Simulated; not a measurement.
Results of dielectric-dependent PBE hybrid (plane waves, PAW) for chalcopyrite CuGaS2.

Excerpt of the program's output:

```
WARN output.stress: scf.exx.energy_threshold = 1e-6 eV is looser than the 8e-8 eV advised for a stress under a hybrid functional (1e-8 eV for each atom of the …
Crystal: 8 atoms, lattice volume = 150.021 Å³
Basis set: ecut = 460 eV, 3411 PW (Γ), exchange–correlation on 96×96×96 points (8 copies of the dense FFT grid, shifted against one another)
Bands: 53, of which v1, the nominal top of the filled ones, is band 44 counted from 1 (43 counted from 0)
Symmetry: 8 space group operations
Space group: I-42d (ITA 122), of the structure as read, at distance tolerance 5.3e-5 Å
k-points: 30 of 216 (time reversal used)
SCF iter   1: F=—  HF=-24429.298098 eV  |F-HF|=—  |Δ(HF+E_count)|=         —  Δρ=7.63e-4  dr2=5.86e-4
SCF iter   2: F=—  HF=-24429.298543 eV  |F-HF|=—  |Δ(HF+E_count)|=   4.45e-4  Δρ=1.10e-3  dr2=1.37e-3
  ...
Crystal: 8 atoms, lattice volume = 150.021 Å³
Initial density: handed on by an earlier stage of this run
Functional: x = 0.8855430707723179 pbe(κ = 0.804, μ = 0.2195149727645171) + 0.11445692922768216 exact, c = pbe(β = 0.06672455060314922)
Crystal: 8 atoms, lattice volume = 150.021 Å³
SCF iter   3: F=—  HF=-24430.517499 eV  |F-HF|=—  |Δ(HF+E_count)|=   1.02e-7  Δρ=3.66e-6  dr2=1.93e-8
SCF iter   4: F=-24430.517499 eV  HF=-24430.517499 eV  |F-HF|=1.24e-10  |Δ(HF+E_count)|=   3.70e-9  Δρ=3.90e-7  dr2=2.52e-10
SCF 3 converged in 4 iterations: F = -24430.517499 eV  dr2 = 2.52e-10
Free energy (F): -24430.517499 eV
Internal energy: -24430.517499 eV  (E = F + TS)
E sigma→0 (E₀):  -24430.517499 eV
Fermi energy:    8.467678 eV
--- Forces (eV/Å), atoms counted from 1 ---
  atom   1  Ga    -0.00000000     0.00000000     0.00000000
  atom   2  Ga    -0.00000000     0.00000000    -0.00000000
  atom   3  Cu    -0.00000000    -0.00000000    -0.00000000
  atom   4  Cu    -0.00000000    -0.00000000    -0.00000000
  atom   5  S     -0.29311890     0.00000000     0.00000000
  atom   6  S     -0.00000000     0.29311890    -0.00000000
  atom   7  S      0.29311890     0.00000000     0.00000000
  atom   8  S     -0.00000000    -0.29311890     0.00000000
--- Stress (GPa, compression-positive) ---
        0.706845      -0.000000      -0.000000
       -0.000000       0.706845       0.000000
       -0.000000       0.000000       1.284018
  P = ⅓ Tr σ = 0.8992 GPa (8.992 kbar)
```

**Question.** Write an input file that could have produced this run (the log leaves some choices open).

**Answer.** One answer among several that fit: 
Input:
```yaml
crystal:
  lattice:
    - [-2.6756, 2.6756, 5.239]
    - [2.6756, -2.6756, 5.239]
    - [2.6756, 2.6756, -5.239]
  atoms:
    - { symbol: Ga, position: [0.5, 0.5, 0.0] }
    - { symbol: Ga, position: [0.25, 0.75, 0.5] }
    - { symbol: Cu, position: [0.0, 0.0, 0.0] }
    - { symbol: Cu, position: [0.75, 0.25, 0.5] }
    - { symbol: S, position: [0.875, 0.8786725762, 0.5036725762] }
    - { symbol: S, position: [0.1213274238, 0.625, -0.0036725762] }
    - { symbol: S, position: [0.375, 0.3713274238, 0.4963274238] }
    - { symbol: S, position: [0.6286725762, 0.125, 1.0036725762] }
  host: atoms
basis:
  ecutwfc: 460
  ecutrho_ratio: 4
  xc_grid: 2
kpoints:
  mp_grid: { grid: [6, 6, 6] }
hamiltonian:
  xc:
    exchange: pbe
    correlation: pbe
    exx: { coeff: inverse_dielectric }
  dispersion: none
  pseudopotentials: { kind: paw }
scf:
  occupations: { method: fermi_dirac, width: 0.01 }
  convergence: { dr2_threshold: 0.0000000008 }
output:
  forces: true
  stress: true
  eigenvalues: true
```

The PAW data were made under PBE.

Note: cell and atoms aren't relaxed at this level (largest force component 0.29 eV/Å, pressure 0.9 GPa).
